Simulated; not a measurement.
Species: C₅H₁₀N (charge 0, doublet). It need not be the lowest isomer of its formula. SMILES: N[C]1CCCC1
Structure (B3LYP-D3(BJ)/def2-TZVP minimum search):
```
C
N 1 1.3972
H 2 1.0105 1 114.54
H 2 1.0108 3 110.49 1 131.05
C 1 1.4938 2 120.88 3 171.37
H 5 1.0956 1 113.53 2 -65.27
H 5 1.1044 6 106.33 1 -122.79
C 1 1.4997 2 120.69 3 -40.36
H 8 1.0981 1 112.17 2 -30.07
H 8 1.0989 9 106.10 1 -122.72
C 5 1.5361 6 112.79 7 -120.96
H 11 1.0907 5 113.06 6 80.24
H 11 1.0930 12 107.65 5 121.23
C 11 1.5375 12 112.76 13 121.58
H 14 1.0907 11 112.91 12 -77.97
H 14 1.0929 15 107.32 11 -120.47
```
Charge 0, spin multiplicity 2.


Property: enthalpy of formation at 298 K (from the atomisation energy, B3LYP-D3(BJ)/def2-TZVP harmonic zero-point and thermal terms from the program, and the atoms' enthalpies of formation in the G2/97 table; no spin-orbit terms, and no core term in the frozen-core levels), in eV. Valence correlation only, unless marked. UHF or UKS for open shells. Spin-orbit coupling is left out. Non-relativistic unless marked X2C. The coupled-cluster limit lacks core correlation, which all-electron functionals hold. CBS marks a two-point X^-3 extrapolation of the correlation energy; Hartree-Fock from the larger set. [CCSD(T)-MP2]/basis is that difference in the basis named.

| level | program | enthalpy of formation at 298 K (eV) |
|---|---|---|
| HF/STO-3G | unnamed code | 7.87 |
| BLYP-D4/def2-TZVPD | unnamed code + dftd4 | 1.19 |

Task: What does RI-MP2/CBS(cc-pVTZ,cc-pVQZ)+[CCSD(T)-MP2]/cc-pVTZ give?

Result: 1.20 eV, so BLYP-D4/def2-TZVPD differs from it by -0.01 eV.
